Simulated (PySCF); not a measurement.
**How exact exchange moves a shielding**

Molecule: SMILES C=COC(C)C, C$_{5}$H$_{10}$O.

Numbering as in the mapped SMILES `[CH2:1]=[CH:2][O:3][CH:4]([CH3:5])[CH3:6]`. Hydrogens are named by the atom that carries them. Ha(C1) is cis to O3; Hb(C1) is trans to O3.

GIAO shieldings (ppm, equivalent atoms averaged) in PySCF 2.14 on the PBE0-D3(BJ)/def2-SVP geometry, basis pcSseg-1, gas phase, non-relativistic:

| functional | exact exchange (%) | σ(C4) | σ(O3) |
| --- | --- | --- | --- |
| BLYP | 0 | 104.0 | 143.4 |
| BP86 | 0 | 109.6 | 148.6 |
| PBE | 0 | 110.1 | 147.1 |
| PBE0 | 25 | 117.3 | 166.9 |
| mPW1PW91 | 25 | 116.4 | 167.3 |
| BHandHLYP | 50 | 118.4 | 182.0 |
| HF | 100 | 131.2 | 215.1 |

(1) Fit each shielding as a line in the percentage of exact exchange.

(2) What does the line predict for B3LYP (20 %), and what does the run give?

## Answers

(1) σ(C4) = 108.8 + 0.23 x (rms 2.4 ppm); σ(O3) = 147.6 + 0.69 x (rms 2.1 ppm). The functionals also differ in their semilocal parts, which the line can't hold; Hartree–Fock has no correlation at all.

(2) σ(C4): 113.4 predicted, 110.2 computed; σ(O3): 161.4 predicted, 159.8 computed ppm.

Run times: 8 timed runs behind this (inputs of 16 atoms) took 10 to 36 s of wall time each (median 20 s), on one thread of Arm Neoverse N1 (where recorded). For example: HF/pcSseg-1 NMR shielding, 10 s; BP86/pcSseg-1 NMR shielding, 36 s. This isn't a like-for-like benchmark. Some hosts were shared, so the times are rough.
